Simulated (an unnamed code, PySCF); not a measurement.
Species: C$_{2}$H$_{2}$Cl$_{3}$ (charge 0, doublet). It need not be the lowest isomer of its formula. 
Coordinates optimised at B3LYP-D3(BJ)/def2-TZVP (unnamed code):
SMILES: C(Cl)[C](Cl)Cl
```xyz
7

C     -1.1429    -0.4337    -0.3840
C      0.3169    -0.3841    -0.4301
Cl     1.2271    -1.2300     0.7428
Cl     1.0918     0.8958    -1.2554
Cl    -1.8466     0.7134     0.8840
H     -1.5772    -0.1179    -1.3272
H     -1.4943    -1.4211    -0.1023
```
Charge 0, spin multiplicity 2.


Wanted: enthalpy of formation at 298 K (from the atomisation energy, B3LYP-D3(BJ)/def2-TZVP harmonic zero-point and thermal terms from PySCF, and the atoms' enthalpies of formation in the G2/97 table; no spin-orbit terms, and no core term in the frozen-core levels), in kcal/mol. Cores are frozen in the correlated levels unless marked. UHF or UKS for open shells. Spin-orbit coupling is left out. No relativistic terms. The coupled-cluster limit lacks core correlation, which all-electron functionals hold. CBS(X,Y): correlation extrapolated as X^-3; Hartree-Fock from the larger set. [CCSD(T)-MP2]/basis is that difference in the basis named.

```tsv
level	program	enthalpy of formation at 298 K (kcal/mol)
HF/cc-pV(Q+d)Z	unnamed code	172.2
PBE-D4/def2-TZVPD	unnamed code + dftd4	-25.4
```

Question: What does RI-MP2/CBS(cc-pV(T+d)Z,cc-pV(Q+d)Z)+[CCSD(T)-MP2]/cc-pV(T+d)Z (unnamed code) give?

Answer: 6.2 kcal/mol, so PBE-D4/def2-TZVPD differs from it by -31.6 kcal/mol.
